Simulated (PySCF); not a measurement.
**One shape, several levels: H2CO (formaldehyde)**

Wanted: a comparison of 6 runs (HF/3-21G, B3LYP/6-31G*, BHLYP/def2-TZVPP, BLYP/def2-TZVPP, wB97M-V/def2-TZVPP, wB97X/def2-TZVPP) of H2CO (formaldehyde). The job is set up through a Python script.

The calculation is run with PySCF 2.14.0.

5 further runs of the same task are left out: 5 set aside as unsound or not needed.

## Step 1: The system as given

H2CO: 4 atoms, total charge 0, spin state singlet. SMILES: `C=O`. The C1–H3 distance was set to 1.441 Å, away from the relaxed value.

Bond lengths: C1–O2 1.195 Å, C1–H4 1.109 Å. Angles: O2–C1–H4 122.0°. A long bond or contact: C1–H3 1.441 Å.

## Step 2: A single-point energy at HF/3-21G (run 1)

Input file job.py:

```python
from pyscf import gto

system = gto.M(
    atom=[
    ('C', (0.159805, -0.170776, 0.232868)),
    ('O', (0.854605, 0.375824, 1.037468)),
    ('H', (-0.544800, 0.559700, -0.790500)),
    ('H', (0.018305, -1.270476, 0.228668)),
],
    verbose=3,
    charge=0,
    max_memory=1860,
    basis='3-21g',
    spin=0,
)

hf = system.RHF()
hf.conv_tol = 1e-10
hf.kernel()
if not hf.converged:
    hf = hf.newton().run(hf.mo_coeff, hf.mo_occ)

etot = hf.e_tot
print('E(%s) = %.9f' % ('HF', etot))
```

Launch:

```bash
OMP_NUM_THREADS=1 python job.py
```

What it wrote:

```text
converged SCF energy = -113.178311551961
E(HF) = -113.178311552
```

It took 0.72 s on 1 thread of Arm Neoverse V1, shared host; peak memory 0.15 GiB.

## Step 3: The energy at B3LYP/6-31G(d) (spherical functions) (run 2)

Input file run.py:

```python
from pyscf import gto, dft

mol = gto.Mole()
mol.atom = '''
C      0.301988    -0.322720     0.440057
O      1.614969     0.710204     1.960530
H     -1.029523     1.057680    -1.493829
H      0.034591    -2.400852     0.432120
'''
mol.charge = 0
mol.verbose = 4
mol.basis = '6-31g*'
mol.unit = 'bohr'
mol.spin = 0
mol.max_memory = 1860
mol.build()

ks = dft.RKS(mol, xc='b3lyp')
ks.conv_tol = 1e-10
ks.grids.level = 5
ks.kernel()
if not ks.converged:
    ks = ks.newton().run(ks.mo_coeff, ks.mo_occ)

e_final = ks.e_tot
print('E(%s) = %.9f' % ('B3LYP', e_final))
```

Launch:

```bash
OMP_NUM_THREADS=1 python run.py
```

What it wrote:

```text
PySCF version 2.14.0

[... 72 lines left out ...]
converged SCF energy = -114.465764538556
E(B3LYP) = -114.465764539
```

Run time: 2.9 s. Hardware: 1 thread of Arm Neoverse V1, shared host; peak memory 0.24 GiB.

Runs 3 to 5 aren't shown in full; the table further down has their settings and results.

## Step 4: The energy at wB97X/def2-TZVPP (run 6)

Input file input.xyz:

```xyz
4

C      0.159805    -0.170776     0.232868
O      0.854605     0.375824     1.037468
H     -0.544800     0.559700    -0.790500
H      0.018305    -1.270476     0.228668
```

Input file input.py:

```python
from pyscf import gto, dft

mol = gto.Mole()
mol.atom = 'input.xyz'
mol.verbose = 3
mol.max_memory = 1860
mol.basis = 'def2-tzvpp'
mol.build()

calc0 = dft.RKS(mol)
calc0.xc = 'wb97x'
calc0.conv_tol = 1e-10
calc0.grids.level = 5
calc0.kernel()
if not calc0.converged:
    calc0 = calc0.newton().run(calc0.mo_coeff, calc0.mo_occ)

e_tot = calc0.e_tot
print(f'total energy: {e_tot:.8f} hartree')
```

Launch:

```bash
OMP_NUM_THREADS=1 python input.py
```

What it wrote:

```text
converged SCF energy = -114.483621189521
total energy: -114.48362119 hartree
```

Run time: 11 s. Hardware: 1 thread of Arm Neoverse V1, shared host; peak memory 0.46 GiB.

## Step 5: The series

```tsv
run	level	integration grid	nlc grid	energy (Eh)	dipole moment (D)	HOMO energy (eV)	LUMO energy (eV)	wall time
1	HF/3-21G	–	–	-113.178312	2.43	-11.17	3.92	0.72 s
2	B3LYP/6-31G* (spherical functions)	5	–	-114.465765	1.88	-7.36	-1.19	2.9 s
3	BHLYP/def2-TZVPP	5	–	-114.448928	2.23	-9.26	-0.08	7.8 s
4	BLYP/def2-TZVPP	5	–	-114.500381	1.84	-6.33	-2.53	8.1 s
5	wB97M-V/def2-TZVPP	5	1	-114.474146	2.05	-10.11	1.02	31 s
6	wB97X/def2-TZVPP	5	–	-114.483621	2.11	-10.21	1.09	11 s
```

## Step 6: Results

| quantity | value |
| --- | --- |
| run 6: total energy | -114.48362 Eh |
| run 6: dipole moment | 2.11 D |
| run 6: HOMO energy | -10.21 eV |
| run 6: LUMO energy | 1.09 eV |
| run 6: HOMO–LUMO gap | 11.30 eV |

The dipole moment (its size) runs from 1.84 D (BLYP/def2-TZVPP) to 2.43 D (HF/3-21G). The two ends differ in method and basis. The HOMO–LUMO gap runs from 3.81 eV (BLYP/def2-TZVPP) to 15.09 eV (HF/3-21G). Totals of different functionals can't be ranked against each other. All runs together took 62 s, the longest 31 s.
